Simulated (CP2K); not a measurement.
**GFN1-xTB run of C3H6S3 (SMILES SC1(S)CCS1)**

Aim: the vertical electron affinity of C3H6S3 at GFN1-xTB, from 2 runs. 

The results are computed with CP2K 2026.2.

1 further run of the same task is left out (set aside as unsound or not needed).

### Step 1. The structure to begin with

C3H6S3: 12 atoms, total charge 0, spin state singlet. SMILES: `SC1(S)CCS1`. Geometry: a rough force-field guess. This is one conformer, not always the lowest.

Bond lengths: S1–C2 1.864 Å, C2–S3 1.802 Å, C2–C4 1.577 Å, C4–C5 1.608 Å, C2–S6 1.814 Å, C5–S6 1.805 Å, S1–H7 1.368 Å, S3–H8 1.301 Å, C4–H9 1.154 Å, C4–H10 1.022 Å, C5–H11 1.055 Å, C5–H12 1.106 Å. Some angles: S1–C2–S3 111.5°, S1–C2–C4 111.7°, S1–C2–S6 115.0°, S3–C2–C4 111.6°, S3–C2–S6 113.3°, C4–C2–S6 92.4°, C2–C4–C5 90.4°, C4–C5–S6 91.7°, C2–S6–C5 77.3°, C2–S1–H7 94.0°.

### Step 2. Energy and forces at GFN1-xTB

mol.inp reads:

```
&GLOBAL
 PROJECT_NAME mol
 RUN_TYPE ENERGY_FORCE
 PRINT_LEVEL MEDIUM
&END GLOBAL

&FORCE_EVAL
 METHOD QUICKSTEP
 &DFT
  &QS
   METHOD XTB
   EPS_DEFAULT 1.0E-10
   &XTB
    GFN_TYPE 1
    CHECK_ATOMIC_CHARGES F
   &END XTB
  &END QS
  &POISSON
   PERIODIC NONE
   POISSON_SOLVER ANALYTIC
  &END POISSON
  &SCF
   SCF_GUESS ATOMIC
   EPS_SCF 1.0E-07
   MAX_SCF 30
   &OT
    MINIMIZER DIIS
    PRECONDITIONER FULL_ALL
   &END OT
   &OUTER_SCF
    EPS_SCF 1.0E-07
    MAX_SCF 8
   &END OUTER_SCF
  &END SCF
  &PRINT
   &MOMENTS
    PERIODIC F
    REFERENCE COM
    MAX_MOMENT 1
   &END MOMENTS
   &MO_CUBES
    NLUMO 5
    NHOMO -1
    WRITE_CUBE F
   &END MO_CUBES
   &HIRSHFELD OFF
   &END HIRSHFELD
  &END PRINT
 &END DFT
 &SUBSYS
  &CELL
   ABC 18.9 20.6 19.9
   PERIODIC NONE
  &END CELL
  &COORD
   S      1.205400    -1.550400    -0.957300
   C      0.196300    -0.663100     0.334900
   S      0.441700    -1.378400     1.970200
   C      0.479300     0.888700     0.330700
   C     -0.796500     1.128900    -0.618300
   S     -1.551100    -0.423300    -0.089000
   H      0.309200    -1.307000    -1.961500
   H      0.052300    -2.587800     1.690400
   H      0.283200     1.382300     1.355000
   H      1.364900     1.241600    -0.037000
   H     -0.551400     1.172300    -1.643600
   H     -1.356300     2.040900    -0.340500
  &END COORD
  &TOPOLOGY
   &CENTER_COORDINATES
   &END CENTER_COORDINATES
  &END TOPOLOGY
 &END SUBSYS
 &PRINT
  &FORCES ON
  &END FORCES
 &END PRINT
&END FORCE_EVAL
```

Command:

```console
$ OMP_NUM_THREADS=1 cp2k.psmp -i mol.inp > mol.out 2>&1
```

Output:

```text
CP2K| version string:                                       CP2K version 2026.2
[...]
 GLOBAL| Method name                                                        CP2K
[...]
 GLOBAL| Run type                                                   ENERGY_FORCE
[...]
                             - Atoms:                                         12
[...]
                             - Spherical basis functions:                     51
[...]
 Number of electrons:                                                         36
[...]
     1 OT DIIS     0.15E+00    0.0     0.04875529       -20.5576094194 -2.06E+01
[...]
    13 OT DIIS     0.15E+00    0.0     0.00000007       -20.6298472065 -1.06E-12
  *** SCF run converged in    13 steps ***
[...]
 TB_DIPOLE| Moment [Debye]         -0.26958143       0.56160596      -0.76443043
 TB_DIPOLE| Derivative [a.u.]       0.00000000       0.00000000       0.00000000
[...]
 ENERGY| Total FORCE_EVAL ( QS ) energy [hartree]            -20.629847206546057
 FORCES| Atomic forces [hartree/bohr]
 FORCES|   Atom     x               y               z               |f|
 FORCES|      1 -2.52041211E-02  1.17246026E-02  2.17610899E-03   2.78827810E-02
 FORCES|      2  1.64746459E-02  9.00305837E-03  5.90686025E-03   1.96814637E-02
 FORCES|      3  9.40251572E-03  1.42491512E-02  1.02371486E-03   1.71024443E-02
 FORCES|      4 -8.22555956E-02 -1.53671772E-02  1.90023005E-02   8.58092103E-02
 FORCES|      5  1.48493838E-02  2.05468083E-02  4.69330248E-02   5.33421442E-02
 FORCES|      6 -1.04804294E-03 -6.14888158E-03 -8.33128338E-03   1.04075656E-02
 FORCES|      7  1.27785145E-02 -4.21753261E-03  1.08339836E-02   1.72757986E-02
 FORCES|      8 -4.31316533E-03 -1.27177018E-02 -5.26964125E-03   1.44261032E-02
 FORCES|      9  4.24944041E-03 -1.81893261E-02 -2.74990259E-02   3.32431309E-02
 FORCES|     10  4.65895541E-02  1.15223846E-02 -2.00193912E-02   5.20012300E-02
 FORCES|     11  6.51094407E-03 -1.98388081E-03 -2.26551803E-02   2.36555569E-02
 FORCES|     12  1.96592654E-03 -8.42150501E-03 -2.10147098E-03   8.89959517E-03
 FORCES| Sum    -3.68628739E-17 -1.43982049E-16  6.01081684E-16
[...]
```

Run time: 1.5 s. Hardware: 1 thread of AMD EPYC 7R43 (Zen 3), shared host; peak memory 0.19 GiB.

### Step 3. The doublet anion at the same level

molecule.inp reads:

```
&GLOBAL
   PROJECT molecule
   RUN_TYPE ENERGY_FORCE
   PRINT_LEVEL MEDIUM
&END GLOBAL

&FORCE_EVAL
   METHOD QS
   &DFT
      CHARGE -1
      MULTIPLICITY 2
      UKS T
      &QS
         METHOD XTB
         EPS_DEFAULT 1.0E-10
         &XTB
            GFN_TYPE 1
            CHECK_ATOMIC_CHARGES F
         &END XTB
      &END QS
      &POISSON
         PERIODIC NONE
         POISSON_SOLVER ANALYTIC
      &END POISSON
      &SCF
         SCF_GUESS ATOMIC
         EPS_SCF 1.0E-07
         MAX_SCF 80
         &DIAGONALIZATION
            ALGORITHM STANDARD
         &END DIAGONALIZATION
         &MIXING
            METHOD BROYDEN_MIXING
            ALPHA 0.3
            NBUFFER 8
         &END MIXING
      &END SCF
      &PRINT
         &MOMENTS
            PERIODIC F
            REFERENCE COM
            MAX_MOMENT 1
         &END MOMENTS
         &MO ON
            ENERGIES T
            OCCUPATION_NUMBERS T
            NDIGITS 6
            &EACH
               QS_SCF 0
            &END EACH
            ADD_LAST NUMERIC
         &END MO
         &HIRSHFELD OFF
         &END HIRSHFELD
      &END PRINT
   &END DFT
   &SUBSYS
      &CELL
         ABC 18.9 20.6 19.9
         PERIODIC NONE
      &END CELL
      &COORD
         S      1.205400    -1.550400    -0.957300
         C      0.196300    -0.663100     0.334900
         S      0.441700    -1.378400     1.970200
         C      0.479300     0.888700     0.330700
         C     -0.796500     1.128900    -0.618300
         S     -1.551100    -0.423300    -0.089000
         H      0.309200    -1.307000    -1.961500
         H      0.052300    -2.587800     1.690400
         H      0.283200     1.382300     1.355000
         H      1.364900     1.241600    -0.037000
         H     -0.551400     1.172300    -1.643600
         H     -1.356300     2.040900    -0.340500
      &END COORD
      &TOPOLOGY
         &CENTER_COORDINATES
         &END CENTER_COORDINATES
      &END TOPOLOGY
   &END SUBSYS
   &PRINT
      &FORCES ON
      &END FORCES
   &END PRINT
&END FORCE_EVAL
```

Command:

```console
$ OMP_NUM_THREADS=1 cp2k.psmp molecule.inp > molecule.out
```

Output:

```text
CP2K| version string:                                       CP2K version 2026.2
[...]
 GLOBAL| Method name                                                        CP2K
[...]
 GLOBAL| Run type                                                   ENERGY_FORCE
[...]
                             - Atoms:                                         12
[...]
                             - Spherical basis functions:                     51
[...]
 Number of electrons:                                                         19
[...]
     1 NoMix/Diag. 0.30E+00    0.0     0.28397664       -20.6593847366 -2.07E+01
[...]
    65 Broy./Diag. 0.30E+00    0.0     0.00000008       -20.7348053211  6.20E-08
  *** SCF run converged in    65 steps ***
[...]
 TB_DIPOLE| Moment [Debye]          0.43375472      -0.69297335       0.25406222
 TB_DIPOLE| Derivative [a.u.]       0.00000000       0.00000000       0.00000000
[...]
 ENERGY| Total FORCE_EVAL ( QS ) energy [hartree]            -20.734805144508396
 FORCES| Atomic forces [hartree/bohr]
 FORCES|   Atom     x               y               z               |f|
 FORCES|      1  1.67201384E-02 -1.10873178E-02 -2.04999625E-02   2.86834466E-02
 FORCES|      2  2.89690275E-02  2.26366912E-02  1.63203085E-02   4.02240825E-02
 FORCES|      3  1.78563711E-02  1.88871142E-02  1.90424457E-02   3.22209219E-02
 FORCES|      4 -7.26084679E-02 -1.10591294E-02  2.29257067E-02   7.69407694E-02
 FORCES|      5  2.98717846E-02  2.76727644E-02  4.46524748E-02   6.04313571E-02
 FORCES|      6 -7.75572816E-02 -2.03145988E-02 -1.03555793E-02   8.08396739E-02
 FORCES|      7  3.79264717E-03 -6.45366023E-04  1.21605131E-02   1.27545580E-02
 FORCES|      8 -8.02584927E-03 -1.68318668E-02 -1.14171988E-02   2.18650046E-02
 FORCES|      9  3.59934181E-03 -1.53158333E-02 -2.60328716E-02   3.04177648E-02
 FORCES|     10  4.95779462E-02  1.24469053E-02 -2.00340587E-02   5.49022924E-02
 FORCES|     11  7.06430902E-03  7.30987585E-04 -2.44266792E-02   2.54381891E-02
 FORCES|     12  7.40032939E-04 -7.12035060E-03 -2.33509875E-03   7.52992215E-03
 FORCES| Sum    -1.34007389E-16 -9.71445147E-17 -2.80157841E-16
[...]
```

Run time: 1.6 s. Hardware: 1 thread of AMD EPYC 7R43 (Zen 3), shared host; peak memory 0.19 GiB.

### Step 4. Outcome

Level: GFN1-xTB.

| quantity | value |
| --- | --- |
| singlet C3H6S3: total energy | -20.62985 Eh |
| singlet C3H6S3: dipole moment (from atomic charges alone) | 0.99 D |
| singlet C3H6S3: HOMO energy | -10.70 eV |
| singlet C3H6S3: dispersion energy | -17.26 kJ/mol |
| singlet C3H6S3: largest force on an atom | 4.412 eV/Å |
| doublet anion: total energy | -20.73481 Eh |
| doublet anion: HOMO energy (highest over α and β) | 0.32 eV |
| doublet anion: dispersion energy | -17.26 kJ/mol |
| doublet anion: largest force on an atom | 4.157 eV/Å |
| vertical electron affinity (to the doublet anion) | 2.856 eV |

What this shows: The largest force (singlet C3H6S3) is 4.41 eV/Å: the shape isn't a stationary point for this species at this level. A minimal valence basis can't be trusted even for the sign of an electron affinity. No empirical shift is applied, and without it xTB methods put this difference several eV too high. The dipole (singlet C3H6S3) comes from point charges on the atoms alone, without atomic dipoles, so it is partial. The HOMO (doublet anion) lies at positive energy, 0.32 eV: the electron is unbound at this level or held by a compact basis; values depend on the basis.
